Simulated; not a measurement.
## Computed against measured: atomisation enthalpy at 298 K

10 molecules, all hydrocarbons; the atomisation enthalpy at 298 K in kJ/mol, computed less measured. Shapes, held fixed at every level: PBE0-D4/def2-TZVP. Flexible molecules stand in one conformer, not always the lowest. Thermal terms are harmonic and unscaled (PBE0-D4/def2-TZVP); the spin-orbit lowering of the free atoms is taken from their spectra. Programs: an electronic-structure code. Measured values: Active Thermochemical Tables, CRC Handbook of Chemistry and Physics.

Levels: A = HF/def2-SVP; B = B3LYP-D4/def2-TZVPP; C = wB97X-V/def2-TZVPP; D = B2PLYP/def2-TZVPP.

| molecule | from tabulated heats | A | B | C | D |
| --- | --- | --- | --- | --- | --- |
| CH3 (methyl radical) | 1224 | -265 | +11 | -5 | -5 |
| C3H3 (SMILES [CH]1C=C1) | 2318 | -628 | +11 | +7 | -13 |
| C3H3 (propargyl radical) | 2453 | -612 | +17 | -12 | -11 |
| C3H6 (propene) | 3438 | -826 | +6 | -9 | -29 |
| C4H8 (SMILES C/C=C\C) | 4619 | -1108 | +5 | -10 | -43 |
| C5H8 (1,4-pentadiene) | 5223 | -1283 | +4 | -16 | -50 |
| C4H10 (isobutane) | 5183 | -1216 | -1 | -5 | -54 |
| C4H10 (butane) | 5173 | -1209 | +2 | -2 | -51 |
| C5H10 (cis-2-pentene) | 5792 | -1385 | +7 | -6 | -54 |
| C6H10 (SMILES CC1CC=CC1) | 6467 | -1564 | -1 | +5 | -64 |

Problem. Sum up the errors.

Solution. 
| level | kind | mean error | mean absolute error | worst case |
| --- | --- | --- | --- | --- |
| HF/def2-SVP | Hartree–Fock | -1009.6 | 1009.6 | C6H10 |
| B3LYP-D4/def2-TZVPP | global hybrid | +6.1 | 6.5 | C3H3 (propargyl radical) |
| wB97X-V/def2-TZVPP | range-separated hybrid | -5.3 | 7.7 | C5H8 |
| B2PLYP/def2-TZVPP | double hybrid | -37.4 | 37.4 | C6H10 |

On this set B3LYP-D4/def2-TZVPP has the smallest mean absolute error and HF/def2-SVP the largest. HF/def2-SVP is too low in 10 of 10; B3LYP-D4/def2-TZVPP is too high in 8 of 10; wB97X-V/def2-TZVPP is too low in 8 of 10; B2PLYP/def2-TZVPP is too low in 10 of 10. The tabulated value of C6H10 is in doubt (older tables, estimates, or at odds with other calculations) and kept here. Over the 9 molecules whose values aren't doubted the mean absolute errors are A 948.0; B 7.1; C 8.0; D 34.4. The smallest two are near a tie. For HF/def2-SVP and B2PLYP/def2-TZVPP the error grows with the size of the molecule. Hartree–Fock lacks correlation and underbinds. Spin contamination: C3H3 (propargyl radical) (⟨S²⟩ up to 0.96). Open shells run unrestricted. The set is small.

Timing: 50 timed runs behind this (inputs of 4 to 16 atoms) took 0.4 s to 3.1 min of wall time each (median 2.9 s), on 2 to 4 threads of various AMD EPYC, Arm Neoverse and Intel Xeon processors (where recorded), plus one NVIDIA H100 GPU for 5 of the runs. Of these: B3LYP-D4/def2-TZVPP single point (10 runs), 0.45 to 5.5 s each on 2 to 4 threads, plus one NVIDIA H100 GPU for one of the runs; wB97X-V/def2-TZVPP single point (10 runs), 1.1 to 8 s each on 2 to 4 threads, plus one NVIDIA H100 GPU for one of the runs; PBE0-D4/def2-TZVP vibrational analysis (10 runs), 3.1 s to 3.1 min each on 2 to 4 threads, plus one NVIDIA H100 GPU for one of the runs. This isn't a like-for-like benchmark. Some hosts and some GPUs were shared with other jobs. The program was a development build.
